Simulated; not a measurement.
Input file:

```yaml
crystal:
  periodic: [false, false, false]
  atoms:
    - {symbol: B, position_ang: [0.503772, 0.000000, 0.506291]}
    - {symbol: N, position_ang: [-0.412213, 0.000000, -0.319913]}
    - {symbol: H, position_ang: [0.324882, 0.000000, -0.984762]}
basis:
  gaussian: {orbitals: 6-31G}
magnetization: {spin_polarized: true, initial_magnetization: 1}
hamiltonian: {xc: {name: r2SCAN}}
```

```sh
$ dft run in.yaml --threads 1 --pin off --events-out ev --progress --plain --max-ram 2393MiB
```

Output:

```
290 factors; integrals over basis functions are off by at most 2.0e-4 eV
mean field evaluation 1: about -2168.2961 eV, gradient 4.4e1 eV
mean field evaluation 2: about -2102.2108 eV, gradient 1.0e2 eV
mean field evaluation 4: about -2176.4925 eV, gradient 3.1e0 eV
mean field evaluation 8: about -2176.5511 eV, gradient 5.7e-2 eV
mean field -2176.55109423 eV, -79.9867773937 hartree, gradient 7.1e-5 eV, S^2 0.762045; 0 other end points of the search recorded, 0 dependent functions left out
reference -2176.55109941 eV, -79.9867775840 hartree; 7, 6 occupied and 13, 14 virtual orbitals, 290 factors
Total energy: -2176.55109941 eV, -79.9867775840 hartree
```

Ran on 1 thread of Arm Neoverse V1, shared host: 0.99 s wall, 0.09 GiB peak host memory.
